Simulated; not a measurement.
Species: Ge, charge 0, triplet.

Total energies in hartree. Radicals and triplets start from unrestricted determinants; spin-orbit coupling is neglected. Correlated methods leave the cores frozen (noble-gas shells, and filled d and f shells in the p block). No relativity. Where a partner has so few electrons that a lower coupled-cluster level is exact, that level stands in.

| species | HF/aug-cc-pVTZ | CCSD(T)/aug-cc-pVTZ | HF/aug-cc-pVQZ | CCSD(T)/aug-cc-pVQZ | CCSDT(Q)/aug-cc-pVQZ |
|---|---|---|---|---|---|
| 1: Ge (triplet) | -2075.36117 | -2075.42863 | -2075.36360 | -2075.43305 | -2075.43359 |
| 2: Ge+ (doublet) | -2075.08793 | -2075.14033 | -2075.09041 | -2075.14416 | -2075.14441 |

### Question
Work out the first ionisation energy (Ge+ (doublet) against Ge (triplet)) in eV: take Hartree-Fock from aug-cc-pVQZ, extrapolate the CCSD(T) correlation energy as X^-3 (X = 3, 4), and add CCSDT(Q) - CCSD(T) in aug-cc-pVQZ. 1 hartree = 27.211 eV.

### Answer

Species 1: correlation (64·(-0.06945) - 27·(-0.06746))/37 = -0.07090; step -0.00054; E1 = -2075.36360 + (-0.07090) + (-0.00054) = -2075.43504
Species 2: correlation (64·(-0.05375) - 27·(-0.05240))/37 = -0.05474; step -0.00025; E2 = -2075.09041 + (-0.05474) + (-0.00025) = -2075.14540
-1·E1 +1·E2 = 0.28964 hartree = 7.88 eV. Measured: 7.90 eV (NIST values in pymatgen's periodic table), between the lowest fine-structure levels. The composite differs from it by -0.02 eV; core, relativistic and spin-orbit terms are not in it.
